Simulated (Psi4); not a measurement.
# MgCl2 (SMILES [Cl][Mg][Cl]) at PBE/pcseg-2 (sweep point 3)

What is the energy change on altering one bond length of MgCl2 at PBE/pcseg-2 (sweep point 3)? 

The results are computed with Psi4 1.11.

2 further runs of the same task are left out: 2 that didn't finish.

## Step 1: The structure to begin with

MgCl2 has 3 atoms, charge 0, and is taken as a singlet. SMILES: `[Cl][Mg][Cl]`. Geometry: relaxed at PBE0-D4/def2-TZVP.

Bond lengths: Cl1–Mg2 2.169 Å, Mg2–Cl3 2.169 Å. Angles: Cl1–Mg2–Cl3 179.9°.

## Step 2: A single-point energy at PBE/pcseg-2 (sweep point 3)

File cl2mg.py:

```python
import psi4

psi4.set_memory('1600 MB')
psi4.set_num_threads(1)
psi4.core.set_output_file('run.log', False)

m = psi4.geometry("""
0 1
Cl     0.464200     2.042800     0.469200
Mg    -0.005100    -0.021200    -0.004700
Cl    -0.470100    -2.086400    -0.477600
units angstrom
symmetry c1
""")

psi4.set_options(dict(puream=True, scf_type='pk', dft_radial_points=99, dft_spherical_points=590))

e_tot, wfn = psi4.energy('pbe/pcseg-2', return_wfn=True)
print(f'pbe/pcseg-2 energy: {e_tot:.10f} Eh')
for k, v in sorted(psi4.core.scalar_variables().items()):
    print(f'{k:45s} {v:18.10f}')
```

Launch:

```
python cl2mg.py
```

run.log (excerpt; [...] marks lines left out):

```text
[...]
  Running in c1 symmetry.
[...]
  Nuclear repulsion =  134.789972260896889
[...]
  Multiplicity = 1
[...]
  Nalpha       = 23
  Nbeta        = 23
[...]
    Number of basis functions: 87
[...]
   @RKS iter   1: -1120.04187929719637   -1.89263e-01   6.16994e-03 DIIS/ADIIS
[...]
   @RKS iter   7: -1120.17999062044669   -1.96623e-07   2.95337e-07 DIIS
[...]
    Orbital Energies [Eh]
    ---------------------
    Doubly Occupied:
       1A   -100.625312     2A   -100.625311     3A    -46.257278
       4A     -9.150712     5A     -9.150711     6A     -6.968869
       7A     -6.968869     8A     -6.965869     9A     -6.965869
      10A     -6.965869    11A     -6.965869    12A     -2.996492
      13A     -1.788800    14A     -1.788800    15A     -1.782750
      16A     -0.720706    17A     -0.716922    18A     -0.337025
      19A     -0.311467    20A     -0.285154    21A     -0.285154
      22A     -0.280952    23A     -0.280952
[...]
  @RKS Final Energy: -1120.17999062044669
   => Energetics <=
    Nuclear Repulsion Energy =            134.7899722608968887
    One-Electron Energy =               -1820.1954552303450328
    Two-Electron Energy =                 637.8160627907838034
    DFT Exchange-Correlation Energy =     -72.5905704417820772
    Empirical Dispersion Energy =           0.0000000000000000
    VV10 Nonlocal Energy =                  0.0000000000000000
    Total Energy =                      -1120.1799906204466879
[...]
 Multipole Moments:
 ------------------------------------------------------------------------------------
     Multipole            Electronic (a.u.)      Nuclear  (a.u.)        Total (a.u.)
 ------------------------------------------------------------------------------------
 L = 1.  Multiply by 2.5417464519 to convert [e a0] to [Debye]
 Dipole X            :         -0.0032097           -0.0010543           -0.0042640
 Dipole Y            :          0.0008833            0.0002905            0.0011738
 Dipole Z            :         -0.0000000            0.0000000           -0.0000000
 Magnitude           :                                                    0.0044226
[...]
```

The script printed:

```text
pbe/pcseg-2 energy: -1120.1799906204 Eh
CURRENT ENERGY                                  -1120.1799906204
CURRENT REFERENCE ENERGY                        -1120.1799906204
DD SOLVATION ENERGY                                 0.0000000000
DFT FUNCTIONAL TOTAL ENERGY                     -1120.1799906204
DFT TOTAL ENERGY                                -1120.1799906204
DFT VV10 ENERGY                                     0.0000000000
DFT XC ENERGY                                     -72.5905704418
GRID ELECTRONS ALPHA                               22.9999996184
GRID ELECTRONS BETA                                22.9999996184
GRID ELECTRONS TOTAL                               45.9999992369
NUCLEAR REPULSION ENERGY                          134.7899722609
ONE-ELECTRON ENERGY                             -1820.1954552303
PCM POLARIZATION ENERGY                             0.0000000000
PE ENERGY                                           0.0000000000
SCF ITERATION ENERGY                            -1120.1799906204
SCF ITERATIONS                                      7.0000000000
SCF TOTAL ENERGY                                -1120.1799906204
TWO-ELECTRON ENERGY                               637.8160627908
XC GRID RADIAL POINTS                              99.0000000000
XC GRID SPHERICAL POINTS                          590.0000000000
XC GRID TOTAL POINTS                           165306.0000000000
```

Wall time 4.5 s (1 thread of Intel Xeon Platinum 8559C (Emerald Rapids), shared host); peak memory 0.6 GiB.

## Step 3: The distorted shape at the same level

File cl2mg.py:

```python
import psi4

psi4.set_memory(1600000000)
psi4.set_num_threads(1)
psi4.set_output_file('output.dat', False)

mol = psi4.geometry("""
0 1
Cl     0.698845     3.074777     0.706145
Mg    -0.005100    -0.021200    -0.004700
Cl    -0.470100    -2.086400    -0.477600
symmetry c1
""")

psi4.set_options({
    'basis': 'pcseg-2',
    'puream': True,
    'scf_type': 'pk',
    'dft_radial_points': 99,
    'dft_spherical_points': 590,
})

e = psi4.energy('pbe')
print(f'pbe energy: {e:.10f} Eh')
```

Launch:

```
python cl2mg.py
```

output.dat (excerpt; [...] marks lines left out):

```text
[...]
  Running in c1 symmetry.
[...]
  Nuclear repulsion =  111.150259576523581
[...]
  Multiplicity = 1
[...]
  Nalpha       = 23
  Nbeta        = 23
[...]
    Number of basis functions: 87
[...]
   @RKS iter   1: -1119.90870536358284   -2.35843e-01   6.59842e-03 DIIS/ADIIS
[...]
   @RKS iter  10: -1120.10162033589950   -3.40469e-08   6.59099e-07 DIIS
[...]
    Orbital Energies [Eh]
    ---------------------
    Doubly Occupied:
       1A   -100.654488     2A   -100.588607     3A    -46.329940
       4A     -9.179492     5A     -9.110298     6A     -6.998182
       7A     -6.994450     8A     -6.994450     9A     -6.931749
      10A     -6.924406    11A     -6.924406    12A     -3.060329
      13A     -1.852326    14A     -1.852326    15A     -1.846953
      16A     -0.746052    17A     -0.657774    18A     -0.355210
      19A     -0.308669    20A     -0.308669    21A     -0.257670
      22A     -0.224902    23A     -0.224902
[...]
  @RKS Final Energy: -1120.10162033589950
   => Energetics <=
    Nuclear Repulsion Energy =            111.1502595765235810
    One-Electron Energy =               -1772.5526837076145057
    Two-Electron Energy =                 613.7802781861785206
    DFT Exchange-Correlation Energy =     -72.4794743909871357
    Empirical Dispersion Energy =           0.0000000000000000
    VV10 Nonlocal Energy =                  0.0000000000000000
    Total Energy =                      -1120.1016203358994971
[...]
 Multipole Moments:
 ------------------------------------------------------------------------------------
     Multipole            Electronic (a.u.)      Nuclear  (a.u.)        Total (a.u.)
 ------------------------------------------------------------------------------------
 L = 1.  Multiply by 2.5417464519 to convert [e a0] to [Debye]
 Dipole X            :         -0.3591726           -0.0702992           -0.4294718
 Dipole Y            :         -1.2855071           -0.2495293           -1.5350364
 Dipole Z            :          0.0000000            0.0000000            0.0000000
 Magnitude           :                                                    1.5939833
[...]
```

On the terminal:

```text
pbe energy: -1120.1016203359 Eh
```

Run time: 5.4 s. Hardware: 1 thread of Intel Xeon Platinum 8559C (Emerald Rapids), shared host; peak memory 0.59 GiB.

## Step 4: Outcome

Level: PBE/pcseg-2 (sweep point 3).

| quantity | value |
| --- | --- |
| first shape: total energy | -1120.17999 Eh |
| first shape: dipole moment | 0.01 D |
| first shape: HOMO energy | -7.65 eV |
| first shape: LUMO energy | -2.56 eV |
| first shape: HOMO–LUMO gap | 5.08 eV |
| distorted shape: total energy | -1120.10162 Eh |
| distorted shape: dipole moment | 4.05 D |
| distorted shape: HOMO energy | -6.12 eV |
| distorted shape: LUMO energy | -4.57 eV |
| distorted shape: HOMO–LUMO gap | 1.55 eV |
| energy change with the Cl1–Mg2 bond stretched from 2.169 to 3.254 Å | 2.133 eV |

**Reading.** With the Cl1–Mg2 bond stretched from 2.169 to 3.254 Å the energy rises by 2.13 eV (49 kcal/mol). The first shape isn't relaxed at this level, so the change isn't measured from a minimum.
